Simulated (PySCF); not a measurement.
# NEVPT2(2,2)/6-31G(d) (spherical functions) run of BH3O (SMILES BO)

What is the vertical ionisation energy of BH3O at NEVPT2(2,2)/6-31G* (spherical functions)? The job is set up through a Python script.

Program for the calculation: PySCF 2.14.0.

1 further run of the same task is left out (set aside as unsound or not needed).

## Step 1: The system as given

The species is BH3O (5 atoms), meant as a singlet with charge 0. As SMILES, `BO`. Geometry: relaxed at PBE0-D4/def2-TZVP.

Bond lengths: B1–O2 1.348 Å, B1–H3 1.196 Å, B1–H4 1.202 Å, O2–H5 0.961 Å. Angles: B1–O2–H5 113.5°, O2–B1–H3 116.8°, O2–B1–H4 120.7°, H3–B1–H4 122.5°.

## Step 2: A single-point energy at NEVPT2(2,2)/6-31G(d) (spherical functions)

input.py

```python
import numpy
from pyscf import gto, scf, mp, mcscf, mrpt

mol = gto.Mole()
mol.atom = '''
B       -0.226600      -0.352800       0.074700
O        0.413500       0.801800       0.345900
H       -0.820300      -0.865500       0.977800
H       -0.190600      -0.828900      -1.028100
H        0.874000       1.171800      -0.411700
'''
mol.max_memory = 1860
mol.spin = 0
mol.verbose = 3
mol.basis = '6-31g*'
mol.build()

mf = mol.RHF()
mf.conv_tol = 1e-10
mf.kernel()
if not mf.converged:
    mf = mf.newton().run(mf.mo_coeff, mf.mo_occ)

pt = mp.MP2(scf.addons.convert_to_uhf(mf)).run()
noons, natorbs = mcscf.addons.make_natural_orbitals(pt)
print('natural occupations', numpy.round(noons[:40], 4))
cas = mcscf.CASSCF(mf, 2, 2)
cas.fix_spin_(ss=0.0)
cas.natorb = True
cas.kernel(natorbs)
e_pt2 = mrpt.NEVPT(cas).kernel()
energy = cas.e_tot + e_pt2
print('E = %.10f Eh' % energy)
```

Launch:

```sh
$ OMP_NUM_THREADS=1 python input.py
```

Output:

```text
converged SCF energy = -101.319625047853
E(UMP2) = -101.577616107973  E_corr = -0.257991060120718
E(SCS-UMP2) = -101.574949539247  E_corr = -0.255324491393994
natural occupations [1.9999e+00 1.9998e+00 1.9874e+00 1.9811e+00 1.9804e+00 1.9686e+00
 1.9670e+00 1.9630e+00 2.7400e-02 2.3400e-02 2.1900e-02 1.3300e-02
 1.0100e-02 8.8000e-03 6.5000e-03 6.2000e-03 6.0000e-03 4.8000e-03
 4.5000e-03 4.2000e-03 3.4000e-03 2.8000e-03 1.9000e-03 1.8000e-03
 1.0000e-03 9.0000e-04 9.0000e-04 7.0000e-04 6.0000e-04 5.0000e-04
 4.0000e-04 3.0000e-04 3.0000e-04 2.0000e-04]
CASSCF energy = -101.334726339724
CASCI E = -101.334726339724  E(CI) = -1.77504765882711  S^2 = 0.0000000
Sr    (-1)',   E = -0.00000000015776
Si    (+1)',   E = -0.00000000000568
Sijrs (0)  ,   E = -0.14959505588030
Sijr  (+1) ,   E = -0.00412166008569
Srsi  (-1) ,   E = -0.03498158160951
Srs   (-2) ,   E = -0.00627690418343
Sij   (+2) ,   E = -0.00061629908575
Sir   (0)' ,   E = -0.04945735769840
Nevpt2 Energy = -0.245048858706535
E = -101.5797751984 Eh
```

Wall time 0.82 s (1 thread of Arm Neoverse V2, shared host); peak memory 0.12 GiB.

## Step 3: The doublet cation at the same level

mol.xyz

```xyz
5
BH3O
B     -0.226600    -0.352800     0.074700
O      0.413500     0.801800     0.345900
H     -0.820300    -0.865500     0.977800
H     -0.190600    -0.828900    -1.028100
H      0.874000     1.171800    -0.411700
```

input.py

```python
import numpy
from pyscf import gto, scf, mp, mcscf, mrpt

molecule = gto.M(
    atom='mol.xyz',
    max_memory=1860,
    spin=1,
    charge=1,
    basis='6-31g*',
    verbose=3,
)

mf = molecule.ROHF()
mf.conv_tol = 1e-10
mf.kernel()
if not mf.converged:
    mf = mf.newton().run(mf.mo_coeff, mf.mo_occ)

pt = mp.MP2(scf.addons.convert_to_uhf(mf)).run()
noons, natorbs = mcscf.addons.make_natural_orbitals(pt)
print('natural occupations', numpy.round(noons[:40], 4))
cas = mcscf.CASSCF(mf, 2, 1)
cas.fix_spin_(ss=0.75)
cas.natorb = True
cas.kernel(natorbs)
e_pt2 = mrpt.NEVPT(cas).kernel()
e_tot = cas.e_tot + e_pt2
print('E(%s) = %.9f' % ('NEVPT2', e_tot))
```

Launch:

```sh
$ OMP_NUM_THREADS=1 python input.py
```

Output:

```text
converged SCF energy = -100.882874311564
E(UMP2) = -101.145785050201  E_corr = -0.262910738636444
E(SCS-UMP2) = -101.140392778415  E_corr = -0.257518466850994
natural occupations [1.9999e+00 1.9998e+00 1.9864e+00 1.9766e+00 1.9644e+00 1.9576e+00
 1.9564e+00 1.0076e+00 3.3900e-02 2.5800e-02 2.1200e-02 1.2900e-02
 9.5000e-03 7.1000e-03 6.1000e-03 5.7000e-03 4.6000e-03 4.4000e-03
 3.7000e-03 3.6000e-03 3.4000e-03 2.0000e-03 1.6000e-03 1.3000e-03
 8.0000e-04 8.0000e-04 7.0000e-04 6.0000e-04 5.0000e-04 4.0000e-04
 3.0000e-04 2.0000e-04 2.0000e-04 1.0000e-04]

WARN: Active orbitals [1] (occs = [7.64665848e-29]) are canonicalized with external orbitals

CASSCF energy = -100.882874310978
CASCI E = -100.882874310978  E(CI) = -0.855930051036310  S^2 = 0.7500000

WARN: Active orbitals [1] (occs = [-0.]) are canonicalized with external orbitals

Sr    (-1)',   E = -0.00000000007445
Si    (+1)',   E = -0.00001302652459
Sijrs (0)  ,   E = -0.17489226077536
Sijr  (+1) ,   E = -0.04794052131180
Srsi  (-1) ,   E = -0.02044793281873
Srs   (-2) ,   E = -0.00000000000000
Sij   (+2) ,   E = -0.00736474967440
Sir   (0)' ,   E = -0.01659020265287
Nevpt2 Energy = -0.267248693832196
E(NEVPT2) = -101.150123005
```

Wall time 0.82 s (1 thread of Arm Neoverse V2, shared host); peak memory 0.12 GiB.

## Step 4: Summary of results

Level: NEVPT2(2,2)/6-31G* (spherical functions).

| quantity | value |
| --- | --- |
| singlet BH3O: total energy | -101.57978 Eh |
| singlet BH3O: dipole moment (Hartree–Fock density) | 1.70 D |
| singlet BH3O: HOMO energy (Hartree–Fock orbitals) | -12.51 eV |
| singlet BH3O: LUMO energy (Hartree–Fock orbitals) | 4.05 eV |
| singlet BH3O: HOMO–LUMO gap (Hartree–Fock orbitals) | 16.56 eV |
| doublet cation: total energy | -101.15012 Eh |
| vertical ionisation energy (to the doublet cation) | 11.691 eV |

**Reading.** Removing an electron at fixed nuclei costs 11.69 eV (270 kcal/mol). Mulliken charges (doublet cation) of the mean-field density run from -0.53 on O2 to +0.56 on H5; they depend strongly on the basis.
